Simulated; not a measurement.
**CH3NO (formaldoxime): CCSD/def2-TZVP**

Aim: the energy change on altering one bond length of CH3NO (formaldoxime) at CCSD/def2-TZVP, from 2 runs. 

The results are computed with an electronic-structure code.

57 further runs of the same task are left out: 57 set aside as unsound or not needed.

## (1) The structure to begin with

The species is CH3NO (6 atoms), meant as a singlet with charge 0. SMILES: `C=NO`. The coordinates come from a PBE0-D4/def2-TZVP relaxation. This is one conformer, not always the lowest.

Bond lengths: C1–N2 1.263 Å, N2–O3 1.378 Å, C1–H4 1.083 Å, C1–H5 1.089 Å, O3–H6 0.961 Å. Angles: C1–N2–O3 112.0°, N2–C1–H4 116.5°, N2–C1–H5 122.7°, N2–O3–H6 103.2°, H4–C1–H5 120.7°.

## (2) A single-point energy at CCSD/def2-TZVP

job.yaml

```yaml
crystal:
  periodic: [false, false, false]
  atoms:
    - {symbol: C, position_ang: [-0.641460, 0.275060, -0.529500]}
    - {symbol: "N", position_ang: [-0.060370, -0.588400, 0.185960]}
    - {symbol: O, position_ang: [1.092090, -0.094130, 0.757850]}
    - {symbol: H, position_ang: [-1.557810, -0.036720, -1.015390]}
    - {symbol: H, position_ang: [-0.256650, 1.285210, -0.662960]}
    - {symbol: H, position_ang: [1.424190, -0.841030, 1.264030]}
basis:
  gaussian: {orbitals: def2-TZVP}
total_charge: 0
correlation: {method: ccsd, frozen_orbitals: {C: 1, H: 0, "N": 1, O: 1}}
accuracy: high
scf: {omitted_lower_state_checks: [cluster_reference, increment]}
```

Started as:

```sh
$ dft run job.yaml --threads 1 --pin off --max-ram 3480MiB --events-out events.jsonl --progress --plain --runs-dir runs
```

Log, cut to the lines that bear on the results:

```text
Warning: RAYON_NUM_THREADS=1 ignored (pool sized by the plan → 1); use --threads N
Functional definition: HF
  name "HF"
[...]
2014 factors; integrals over basis functions are off by at most 3.9e-9 eV
[...]
mean field -4596.46753339 eV, -168.9170662544 hartree, gradient 1.2e-8 eV, S^2 0.000000; 0 other end points of the search recorded, 0 dependent functions left out; unrestricted orbitals would lower it
3 core orbitals not correlated: weight in the atoms' cores, before any rotation towards them, 1.000 or more for the frozen orbitals, at most 0.000 for the correlated occupied ones
reference -4596.46753339 eV, -168.9170662544 hartree; 9, 9 occupied and 99, 99 virtual orbitals, 2014 factors
second order -16.25707574 eV of doubles, -0.00000000 eV of singles
cycle   1  -16.17367161 eV  change    8.3e-2 eV  update   9.1e-2
[...]
cycle  21  -16.71090348 eV  change   3.1e-10 eV  update   1.8e-9
Total energy: -4613.17843686 eV, -169.5311806301 hartree
Checks for a lower state left out: cluster_reference, increment
```

It took 20 s on 1 thread of Arm Neoverse V1, shared host; peak memory 0.95 GiB.

## (3) The distorted shape

input.yaml

```yaml
crystal:
  periodic: [false, false, false]
  atoms:
    - {symbol: C, position_ang: [-0.183261, 0.430958, -0.286543]}
    - {symbol: N, position_ang: [0.397829, -0.432502, 0.428917]}
    - {symbol: O, position_ang: [1.550289, 0.061768, 1.000807]}
    - {symbol: H, position_ang: [-1.557810, -0.036720, -1.015390]}
    - {symbol: H, position_ang: [0.201549, 1.441108, -0.420003]}
    - {symbol: H, position_ang: [1.882389, -0.685132, 1.506987]}
basis:
  gaussian: {orbitals: def2-TZVP}
scf: {omitted_lower_state_checks: [cluster_reference, increment]}
correlation: {method: ccsd, frozen_orbitals: {C: 1, H: 0, "N": 1, O: 1}}
accuracy: high
```

Started as:

```sh
$ dft run input.yaml --threads 1 --pin off --max-ram 3480MiB --events-out events.jsonl --progress --plain --runs-dir runs
```

Log, cut to the lines that bear on the results:

```text
Warning: RAYON_NUM_THREADS=1 ignored (pool sized by the plan → 1); use --threads N
Functional definition: HF
  name "HF"
[...]
2017 factors; integrals over basis functions are off by at most 3.5e-9 eV
[...]
mean field -4593.97804227 eV, -168.8255791434 hartree, gradient 1.9e-8 eV, S^2 0.000000; 0 other end points of the search recorded, 0 dependent functions left out; unrestricted orbitals would lower it
3 core orbitals not correlated: weight in the atoms' cores, before any rotation towards them, 1.000 or more for the frozen orbitals, at most 0.000 for the correlated occupied ones
reference -4593.97804227 eV, -168.8255791434 hartree; 9, 9 occupied and 99, 99 virtual orbitals, 2017 factors
second order -16.50018437 eV of doubles, -0.00000000 eV of singles
cycle   1  -16.38836174 eV  change    1.1e-1 eV  update   1.0e-1
[...]
cycle  23  -17.02753271 eV  change   -1.2e-9 eV  update   1.9e-9
Total energy: -4611.00557499 eV, -169.4513294289 hartree
Checks for a lower state left out: cluster_reference, increment
```

It took 22 s on 1 thread of Arm Neoverse V1, shared host; peak memory 0.95 GiB.

## (4) Results

Level: CCSD/def2-TZVP, 3 core orbitals frozen.

| quantity | value |
| --- | --- |
| first shape: total energy | -169.53118 Eh |
| first shape: correlation energy (3 core orbitals frozen) | -614.1 mEh |
| first shape: T1 diagnostic | 0.014 |
| distorted shape: total energy | -169.45133 Eh |
| distorted shape: correlation energy (3 core orbitals frozen) | -625.8 mEh |
| distorted shape: T1 diagnostic | 0.015 |
| energy change with the C1–H4 bond stretched from 1.083 to 1.625 Å | 2.173 eV |

One bond (distorted shape) is far stretched, which a spin-restricted single reference describes badly; a broken-symmetry solution may lie lower. With the C1–H4 bond stretched from 1.083 to 1.625 Å the energy rises by 2.17 eV (210 kJ/mol). The first shape isn't relaxed at this level, so the change isn't measured from a minimum. A restricted reference can't describe the breaking bond well at this length. The restricted solution (first shape) is unstable to spin breaking: an unrestricted one lies lower. The restricted solution (distorted shape) is unstable to spin breaking: an unrestricted one lies lower.
